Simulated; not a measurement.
Reaction (substitution at a C–C bond): `CCC(=N)N` + `O=CO` → `COC=O` + `CC(=N)N`

Gas-phase electronic energies from the program, PBE0-D4/def2-TZVP geometries. CBS: MP2 limit from def2 TZ/QZ plus the TZ coupled-cluster correction, frozen cores. This one scheme is used for every species. DFT in def2-TZVPP. One conformer a species, not always the lowest.

```json
{"level": "PBE0", "ΔE (kJ/mol)": "42.2"}
{"level": "HF/def2-TZVPP", "ΔE (kJ/mol)": "34.0"}
```

Task: What does CCSD(T)/CBS give? (An estimate is asked.)

Result: the program gave: +44.1 kJ/mol. The listed levels differ from it by -1.9, -10.1 kJ/mol.

Largest T1 diagnostic among the species: 0.016.

In def2-TZVPP, CCSD(T) changes the Hartree–Fock value by +9.1 kJ/mol (the triples alone add +0.2 kJ/mol) and MP2 changes it by +13.7 kJ/mol. The D4 term adds +3.2 kJ/mol with B3LYP and +2.0 kJ/mol with PBE0; it sums over pairs of atoms, weighted by their polarisabilities, and B3LYP, whose exchange is more repulsive, gets the larger term.

B3LYP here is the variant with VWN-RPA as its local correlation; programs differ in this.

CCSD(T)/CBS has its own doubt, a few kJ/mol and more with outer-core shells, so smaller differences from it don't rank the levels.

Wall times of runs on species here (5 to 13 atoms): PBE0-D4/def2-TZVPP single point (4 runs), 1.6 to 3 s each on 2 to 4 threads; PBE0-D4/def2-TZVP vibrational analysis (3 runs), 51 s to 2.1 min each on 2 threads. They ran on various AMD EPYC and Arm Neoverse processors (where recorded). Some hosts were shared, and the program was a development build.
